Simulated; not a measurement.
Fluorite SrCl2 was calculated with PBEsol (PAW).

Numerical settings: plane-wave cutoff 520 eV, 6×6×6 k mesh, scalar-relativistic PAW data made under PBE.

Cell (measured lattice):

Space group Fm-3m (No. 225); a = b = c = 6.9744 Å, α = β = γ = 90.00°

| atom | site | symmetry | x | y | z |
|---|---|---|---|---|---|
| Sr | 4a | m-3m | 0.0000 | 0.0000 | 0.0000 |
| Cl | 8c | -43m | 0.2500 | 0.2500 | 0.2500 |
(The calculation used a cell of 3 atoms; values per cell refer to that cell.)

Q: Estimate the elastic constant C12, Young modulus, elastic constant C44, Voigt–Reuss–Hill shear modulus (Hill average), Poisson ratio and elastic constant C11 that the calculation returns.

A: 
- elastic constant C12 = 16.6 GPa
- Young modulus = 36.9 GPa
- elastic constant C44 = 9.27 GPa
- Voigt–Reuss–Hill shear modulus (Hill average) = 14.0 GPa
- Poisson ratio = 0.316
- elastic constant C11 = 66.8 GPa

Note: the cell isn't this level's own, so it is under some stress, which shifts stiffness and frequencies.

Elastic constants are with the ions relaxed.

The computed numbers hold no vibrational or temperature effects.

The result took around 90 core-seconds (rough).
